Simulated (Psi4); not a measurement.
# [CHO2]− (formate(1-)) at B3LYP/cc-pCVTZ (sweep point 4)

What is the vertical ionisation energy of [CHO2]− (formate(1-)) at B3LYP/cc-pCVTZ (sweep point 4)? 

The results are computed with Psi4 1.11.

### Step 1. The molecule

The species is [CHO2]− (4 atoms), meant as a singlet with charge -1. As SMILES, `O=C[O-]`. The shape is that of a PBE0-D4/def2-TZVPD optimisation.

Bond lengths: O1–C2 1.246 Å, C2–O3 1.246 Å, C2–H4 1.139 Å. Angles: O1–C2–O3 130.4°, O1–C2–H4 114.8°, O3–C2–H4 114.8°.

### Step 2. A single-point energy at B3LYP/cc-pCVTZ (sweep point 4)

The input, job.inp:

```
memory 1.6 GB

molecule {
  -1 1
  O     -1.183780     0.021190     0.418310
  C     -0.008510    -0.020630     0.007780
  O      0.790720    -0.973690    -0.058790
  H      0.401570     0.973130    -0.367300
  symmetry c1
}

set puream true
set scf_type pk
set dft_radial_points 99
set dft_spherical_points 590

e_tot, wfn = energy("b3lyp/cc-pCVTZ", return_wfn=True)
```

On the command line:

```console
$ psi4 job.inp job.out -n 1
```

job.out:

```text
[...]
  Running in c1 symmetry.
[...]
  Nuclear repulsion =   62.760027848885883
[...]
  Multiplicity = 1
[...]
  Nalpha       = 12
  Nbeta        = 12
[...]
    Number of basis functions: 143
[...]
   @RKS iter   1:  -188.97867035419222   -3.12830e-01   6.21227e-03 ADIIS/DIIS
[...]
   @RKS iter   7:  -189.27553734002527   -7.03487e-07   8.95911e-07 DIIS
[...]
    Orbital Energies [Eh]
    ---------------------
    Doubly Occupied:
       1A    -18.840149     2A    -18.840100     3A    -10.030197
       4A     -0.799190     5A     -0.717149     6A     -0.319644
       7A     -0.216722     8A     -0.183274     9A     -0.169744
      10A     -0.033019    11A     -0.020949    12A     -0.015656
[...]
  @RKS Final Energy:  -189.27553734002527
   => Energetics <=
    Nuclear Repulsion Energy =             62.7600278488858834
    One-Electron Energy =                -390.1947770146884977
    Two-Electron Energy =                 156.9580465060392953
    DFT Exchange-Correlation Energy =     -18.7988346802619759
    Empirical Dispersion Energy =           0.0000000000000000
    VV10 Nonlocal Energy =                  0.0000000000000000
    Total Energy =                       -189.2755373400252665
[...]
 Multipole Moments:
 ------------------------------------------------------------------------------------
     Multipole            Electronic (a.u.)      Nuclear  (a.u.)        Total (a.u.)
 ------------------------------------------------------------------------------------
 L = 1.  Multiply by 2.5417464519 to convert [e a0] to [Debye]
 Dipole X            :         -0.3691668            0.5005258            0.1313590
 Dipole Y            :         -0.8942513            1.2129304            0.3186791
 Dipole Z            :          0.3375752           -0.4578112           -0.1202360
 Magnitude           :                                                    0.3650592
[...]
```

Wall time 10 s (1 thread of Intel Xeon 6975P-C (Granite Rapids), shared host); peak memory 1.1 GiB.

### Step 3. Doublet neutral CHO2, same level

The input, cho2.dat:

```
memory 1.6 GB

molecule {
  0 2
  O     -1.183780     0.021190     0.418310
  C     -0.008510    -0.020630     0.007780
  O      0.790720    -0.973690    -0.058790
  H      0.401570     0.973130    -0.367300
  symmetry c1
}

set reference uks
set puream true
set scf_type pk
set dft_radial_points 99
set dft_spherical_points 590
set maxiter 100

result, w = energy("b3lyp/cc-pCVTZ", return_wfn=True)
```

On the command line:

```console
$ psi4 -i cho2.dat -o cho2.out -n 1
```

cho2.out:

```text
[...]
  Running in c1 symmetry.
[...]
  Nuclear repulsion =   62.760027848885883
[...]
  Multiplicity = 2
[...]
  Nalpha       = 12
  Nbeta        = 11
[...]
    Number of basis functions: 143
[...]
   @UKS iter   1:  -189.02595592553726   -3.60116e-01   4.15081e-03 ADIIS/DIIS
[...]
   @UKS iter   9:  -189.15097200874888   -1.13756e-07   7.06870e-07 DIIS
[...]
   @S^2 Observed:                7.567384040E-01
[...]
    Orbital Energies [Eh]
    ---------------------
    Alpha Occupied:
       1A    -19.196566     2A    -19.196550     3A    -10.346008
       4A     -1.137972     5A     -1.060679     6A     -0.650735
       7A     -0.538249     8A     -0.512294     9A     -0.482963
      10A     -0.364726    11A     -0.364268    12A     -0.355616
    Alpha Virtual:
      13A     -0.028603    14A      0.037188    15A      0.139859
      16A      0.171173    17A      0.257457    18A      0.322021
      19A      0.361247    20A      0.412594    21A      0.461891
      22A      0.474783    23A      0.506491    24A      0.547979
      25A      0.585907    26A      0.643124    27A      0.653532
[...]
  @UKS Final Energy:  -189.15097200874888
   => Energetics <=
    Nuclear Repulsion Energy =             62.7600278488858834
    One-Electron Energy =                -382.7061239331578690
    Two-Electron Energy =                 149.2981522914533059
    DFT Exchange-Correlation Energy =     -18.5030282159302040
    Empirical Dispersion Energy =           0.0000000000000000
    VV10 Nonlocal Energy =                  0.0000000000000000
    Total Energy =                       -189.1509720087488802
[...]
 Multipole Moments:
 ------------------------------------------------------------------------------------
     Multipole            Electronic (a.u.)      Nuclear  (a.u.)        Total (a.u.)
 ------------------------------------------------------------------------------------
 L = 1.  Multiply by 2.5417464519 to convert [e a0] to [Debye]
 Dipole X            :         -0.2161587            0.5005258            0.2843672
 Dipole Y            :         -0.5236706            1.2129304            0.6892598
 Dipole Z            :          0.1976718           -0.4578112           -0.2601394
 Magnitude           :                                                    0.7896938
[...]
```

It took 16 s on 1 thread of Intel Xeon 6975P-C (Granite Rapids), shared host; peak memory 1.1 GiB.

### Step 4. Outcome

At B3LYP/cc-pCVTZ (sweep point 4):

| quantity | value |
| --- | --- |
| singlet [CHO2]−: total energy | -189.27554 Eh |
| singlet [CHO2]−: HOMO energy | -0.43 eV |
| singlet [CHO2]−: LUMO energy | 7.20 eV |
| singlet [CHO2]−: HOMO–LUMO gap (to an unbound level, set by the basis) | 7.62 eV |
| doublet neutral CHO2: total energy | -189.15097 Eh |
| doublet neutral CHO2: dipole moment | 2.01 D |
| doublet neutral CHO2: HOMO energy (highest over α and β) | -8.30 eV |
| doublet neutral CHO2: LUMO energy (lowest over α and β) | -6.40 eV |
| doublet neutral CHO2: ⟨S²⟩ | 0.757 |
| vertical detachment energy (to the doublet neutral) | 3.390 eV |

The vertical ionisation energy comes to 3.39 eV (78 kcal/mol). The negative HOMO energy of the first species, 0.43 eV, lies 2.96 eV below that difference.
